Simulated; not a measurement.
A nudged elastic band was laid between two geometries of BH4N + H3P (10 atoms, charge 0, multiplicity 1).

Method: RKS revPBE-D4/6-31G*.

- movable images: 5
- climbing image: yes
- spring: 5.0 eV/Å²
- optimiser: quadratic models (default)
- start path: through a guess of the saddle point
- force threshold: 0.03 eV/Å
- iteration limit: 60
- end points: relaxed

Initial state:

```xyz
10
Properties=species:S:1:pos:R:3
B 0.100 -0.568 0.051
N 0.027 -0.669 1.451
H -0.849 -0.700 1.970
H 0.848 -0.723 2.052
H 1.186 -0.551 -0.474
H -0.930 -0.510 -0.577
P -0.215 2.796 1.090
H -1.546 2.262 1.047
H -0.681 4.110 1.453
H -0.030 2.411 2.462
```

Final state:

```xyz
10
Properties=species:S:1:pos:R:3
B -0.157 0.454 0.238
N -0.114 -0.015 1.828
H 0.015 -1.032 1.938
H 0.655 0.456 2.326
H 0.921 0.124 -0.226
H -1.102 -0.141 -0.249
P -0.410 2.412 0.146
H -1.494 2.537 1.097
H 0.582 2.815 1.120
H -0.987 0.247 2.308
```

Problem. What changes between the two ends?

Solution. Bonds broken: P7–H10. Bonds formed: B1–P7, N2–H10. BH4N + H3P becomes BH7NP.

Problem. What energy profile does the band end with?

Solution. It converged. The highest image is number 4 of 0 to 6, 34.6 kcal/mol above the first end and 37.7 kcal/mol above the last; the last end lies 3.0 kcal/mol below the first. Neighbouring images differ by up to 1.5 eV, so the band resolves the path poorly. A vibrational analysis at the climbing image gives one clearly imaginary mode, 1153i cm⁻¹: a first-order saddle point. The orbitals stay closed-shell, which can raise the energy where a bond breaks towards radicals; this wasn't checked here.

```csv
image,path coordinate (Å),energy (kcal/mol),P7–H10 (Å),B1–P7 (Å),N2–H10 (Å)
0,0.00,0.0,1.44,3.53,3.24
1,1.16,0.6,1.43,3.74,3.10
2,2.31,0.9,1.43,3.89,2.88
3,3.47,5.0,1.43,3.08,2.31
4,4.62,34.6,1.71,2.23,1.44
5,5.80,-1.0,2.79,1.98,1.03
6,6.98,-3.0,3.11,1.98,1.03
```

Problem. What is the geometry of the highest image?

Solution. 
```xyz
10
Properties=species:S:1:pos:R:3
B 0.034 0.199 0.364
N -0.029 -0.250 1.849
H -0.797 -0.841 2.164
H 0.837 -0.406 2.363
H 1.148 0.313 -0.089
H -0.856 -0.223 -0.335
P -0.544 2.352 0.344
H -1.781 2.523 1.053
H 0.250 3.075 1.299
H -0.352 1.117 1.515
```

The band took 29 iterations and roughly 5 core-minutes.

The run took 4.6 min on 1 thread of Arm Neoverse V1, on a shared host, peak memory 0.12 GiB.
